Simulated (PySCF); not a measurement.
# Where the electron goes

Species: 1-cyclopropylethanol, C5H10O.
Cartesian coordinates in Å at the GFN2-xTB level; atoms count from 1:
```
atom  x, y, z in Å
C1     1.9505    0.1850   -0.0211
C2     0.6536   -0.6199    0.0933
O3     0.7218   -1.8139   -0.6614
C4    -0.5371    0.2278   -0.3113
C5    -1.9181   -0.1712    0.1150
C6    -1.2678    1.0343    0.7194
H7     2.7983   -0.4307    0.2685
H8     1.9065    1.0564    0.6259
H9     2.0988    0.5196   -1.0470
H10    0.5250   -0.9605    1.1262
H11    0.8115   -1.5830   -1.5930
H12   -0.4364    0.6647   -1.2996
H13   -2.7322   -0.0252   -0.5785
H14   -2.0183   -1.0557    0.7246
H15   -0.9305    0.9692    1.7429
H16   -1.6331    2.0120    0.4436
```

Method used: TDDFT PBE0/def2-SVPD, vertical, gas phase, core orbitals frozen in the response (PySCF).

Frontier orbitals with the atoms that hold most of them (Löwdin shares over 4%, at most four atoms; ? is withheld):

| orbital | ε (eV) | atoms |
| --- | --- | --- |
| LUMO+2 | 1.33 | H13 16%, H12 12%, H16 12%, C5 11% |
| LUMO+1 | 1.10 | C6 19%, H15 18%, H10 10%, O3 9% |
| LUMO | 0.69 | O3 21%, H11 16%, C1 14%, H12 11% |
| HOMO | -7.74 | ? |
| HOMO-1 | -8.24 | ? |
| HOMO-2 | -8.71 | C6 30%, C5 22%, O3 17%, C4 12% |
| HOMO-3 | -9.22 | O3 22%, C2 21%, C4 15%, H10 11% |

Which atoms hold the HOMO, and with what shares?

O3 (bonded to C and H) 53%; C2 (bonded to 2 C, O and H) 10%; C4 (bonded to 3 C and H) 10%; C1 (bonded to C and 3 H) 8%. By element: oxygen 53%, carbon 28% or more.

Give the leading atoms of the HOMO-1.

C4 (bonded to 3 C and H) 31%; C5 (bonded to 2 C and 2 H) 26%; C6 (bonded to 2 C and 2 H) 13%; O3 (bonded to C and H) 6%. By element: carbon 70% or more, oxygen 6%.

How does S1 compare with the orbital gap of 8.43 eV?

S1 is at 7.02 eV (f = 0.015), 1.41 eV below the gap, made of HOMO→LUMO (90%). 

One configuration dominates each of S1, S2, S3 and S6. Which, and how do the shares of the two leading atoms of either orbital change from the occupied to the empty one?

- S1 (7.02 eV, f 0.015), HOMO→LUMO (90%): O3 53% → 21%, C2 10% → at most 11%, H11 at most 8% → 16%
- S2 (7.74 eV, f 0.0012), HOMO→LUMO+1 (86%): O3 53% → 9%, C2 10% → at most 9%, C6 at most 8% → 19%, H15 at most 8% → 18%
- S3 (7.78 eV, f 0.0047), HOMO-1→LUMO (93%): C4 31% → at most 11%, C5 26% → at most 11%, O3 6% → 21%, H11 at most 6% → 16%
- S6 (8.17 eV, f 0.015), HOMO-1→LUMO+1 (94%): C4 31% → at most 9%, C5 26% → at most 9%, C6 13% → 19%, H15 at most 6% → 18%

Löwdin shares depend on the basis, the more so with diffuse functions.

One conformer stands for the species.

A run of the TDDFT PBE0/def2-SVPD calculation behind this (16 atoms in its input) took 27 s (wall time) on one thread of Arm Neoverse V2, with a peak memory of 0.82 GiB. The host was shared with other jobs, which can slow a run.
